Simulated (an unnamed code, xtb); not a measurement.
## CF2S: where a starting geometry ends

The starting geometry of this gas-phase singlet has its atoms placed at random.

```tsv
atom	x (Å)	y (Å)	z (Å)
C	-0.4621	-1.5570	0.0408
F	-1.6231	-0.9286	0.4001
F	-1.1373	-0.7088	-0.4630
S	0.6489	0.6517	0.7922
```

Question: Guess where an optimisation with r2SCAN-D4/def2-SVP ends from this start.

Answer: It ends as `FC(F)=S`. Contacts that open: F2–F3 (1.01 → 2.11 Å). Contacts that close: C1–S4 (2.58 → 1.60 Å).

The energy falls by 28.51 eV over 10 steps:

```tsv
step	E − E(last) (eV)
1	28.506
2	15.740
3	10.160
4	6.505
5	3.605
6	1.599
7	0.137
8	0.006
9	0.000
10	0.000
```

Final geometry (Å):

| atom | x (Å) | y (Å) | z (Å) |
| --- | --- | --- | --- |
| C | -0.6524 | -0.6408 | 0.1885 |
| F | -1.6442 | -1.1386 | 0.8901 |
| F | -0.9248 | -0.8539 | -1.0780 |
| S | 0.6478 | 0.0906 | 0.7694 |

From the same start GFN2-xTB reaches the same bonding as this run.

From so rough a start the end depends on the optimiser's path, so another program may land elsewhere. No frequencies were run, so the end isn't proven a minimum. Run with the unnamed code, 12 s on 1 thread of Intel(R) Xeon(R) Platinum 8375C CPU @ 2.90GHz (Ice Lake), with other jobs on the host.
